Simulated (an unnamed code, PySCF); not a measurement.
Wanted: the gas-phase enthalpy of formation of [SiH3]CC[SiH3] at 298 K. Reaction (SMILES): [SiH3]CC[SiH3] + 2 C (CH4) -> CC (C2H6) [ethane] + 2 C[SiH3] [methylsilane]; bond separation energy.

Geometries: B3LYP-D3(BJ)/def2-TZVP minima from the unnamed code, one conformer each, not searched for the lowest. Correlated levels leave the core frozen unless marked. Open shells are spin-unrestricted. No spin-orbit coupling. No relativistic terms. CBS marks a two-point X^-3 extrapolation of the correlation energy; Hartree-Fock from the larger set. The bracket is a focal-point correction in the basis named. Thermal terms are rigid-rotor harmonic-oscillator values from B3LYP-D3(BJ) frequencies (unnamed code or PySCF) at 298.15 K and 1 atm. 1 Eh = 627.5095 kcal/mol. PBE is always shown; the other two functionals were drawn at random. The atomisation route leaves out scalar relativity and anharmonic zero-point terms, the atoms' spin-orbit terms, and in the frozen-core level the core correlation. Atomic data: G2/97 table in ASE, which holds older values for B and Si.

Tabulated enthalpies of formation of the partners: C (CH4) -17.8 kcal/mol, ATcT 1.112; CC (C2H6) -20.0 kcal/mol, ATcT 1.112; C[SiH3] -7.0 kcal/mol, G2/97 table. G2/97 and CRC values are older and not checked against later work.

```csv
level,computed ΔH of the reaction (kcal/mol),ΔHf by atomisation and measured atoms (kcal/mol)
PBE/def2-TZVPD (unnamed code),-1.5,10.3
B3LYP-D3(BJ)/def2-TZVPD (unnamed code + dftd3),-0.2,-1.1
wB97M-V/def2-TZVPD (unnamed code),-0.7,-0.5
"RI-MP2/CBS(cc-pV(T+d)Z,cc-pV(Q+d)Z)+[CCSD(T)-MP2]/cc-pV(T+d)Z (unnamed code)",-0.4,-1.8
```

Derive ΔHf from the reaction at each level, and compare how far the levels part by the two routes.


The partners sum to 1.6 kcal/mol (products minus other reactants), so ΔHf = (1.6 - ΔH):
- PBE/def2-TZVPD: 3.1
- B3LYP-D3(BJ)/def2-TZVPD: 1.8
- wB97M-V/def2-TZVPD: 2.3
- RI-MP2/CBS(cc-pV(T+d)Z,cc-pV(Q+d)Z)+[CCSD(T)-MP2]/cc-pV(T+d)Z: 2.0
All levels span 1.3 kcal/mol by the reaction and 12.1 by atomisation; without PBE they span 0.5 and 1.3. The target has no sound value in the tables used.
